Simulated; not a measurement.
Related cells compared by their volume per atom.

Cell A: SnPbS3 (Pnma), 20 atoms in the cell; this is a cell from a database of computed structures that this text hasn't matched to a measured one, k-point mesh 9×4×3 on the run's own vectors.
```xyz
20
Lattice="0.0000 -3.8231 0.0000 -8.6337 0.0000 0.0000 0.0000 0.0000 -13.9976" Properties=species:S:1:pos:R:3 pbc="T T T"
Sn    -2.8444    -2.8673    -7.7501
Sn    -5.7893    -0.9558    -6.2475
Sn    -1.4724    -0.9558    -0.7513
Sn    -7.1613    -2.8673   -13.2463
Pb     0.1550    -0.9558    -9.4399
Pb    -8.7888    -2.8673    -4.5577
Pb    -4.4719    -2.8673    -2.4411
Pb    -4.1618    -0.9558   -11.5565
S     -4.4868    -0.9558    -8.4895
S     -4.1469    -2.8673    -5.5081
S     -8.4638    -2.8673    -1.4907
S     -0.1699    -0.9558   -12.5068
S     -1.3357    -0.9558    -6.8957
S     -7.2980    -2.8673    -7.1019
S     -2.9811    -2.8673   -13.8944
S     -5.6526    -0.9558    -0.1031
S     -1.8160    -2.8673   -10.0222
S     -6.8177    -0.9558    -3.9754
S     -2.5008    -0.9558    -3.0234
S     -6.1329    -2.8673   -10.9742
```

Cell B: SnPbS3 (Pnma), 20 atoms in the cell; this is a cell from a database of computed structures that this text hasn't matched to a measured one, k-point mesh 5×5×4 on the run's own vectors.
```
PbSnS3
1.0
    0.00000     0.00000     6.60071
    7.20964     0.00000     0.00000
    0.00000     9.72269     0.00000
Pb Sn S
4 4 12
Direct
  0.47081   0.59200   0.25000
  0.52919   0.40800   0.75000
  0.97081   0.90800   0.75000
  0.02919   0.09200   0.25000
  0.00000   0.50000   0.00000
  0.50000   0.00000   0.00000
  0.50000   0.00000   0.50000
  0.00000   0.50000   0.50000
  0.87820   0.47097   0.25000
  0.12180   0.52903   0.75000
  0.37820   0.02903   0.75000
  0.62180   0.97097   0.25000
  0.67282   0.68470   0.94950
  0.32718   0.31530   0.05050
  0.17282   0.81530   0.05050
  0.82718   0.18470   0.94950
  0.82718   0.18470   0.55050
  0.17282   0.81530   0.44950
  0.32718   0.31530   0.44950
  0.67282   0.68470   0.55050
```

Computed with an electronic-structure code (plane waves, PAW), the program's default PAW set. Each column's cells are at rest at that level. Cells are local rest points, mostly with their start's symmetry. Larger cells are relaxed from a start prepared with the learned potential CHGNet, on a coarser mesh till forces fall under 0.03 eV/Å, which some starts already meet. The meshes named are those of the closing points.

Values (Å³):

```
system  PBE+D3(BJ)
------  ----------
A            23.10
B            23.13
```

With PBE+D3(BJ) the value differs by no more than 0.03 Å³ between the cells.

The program is a code for electronic structure.
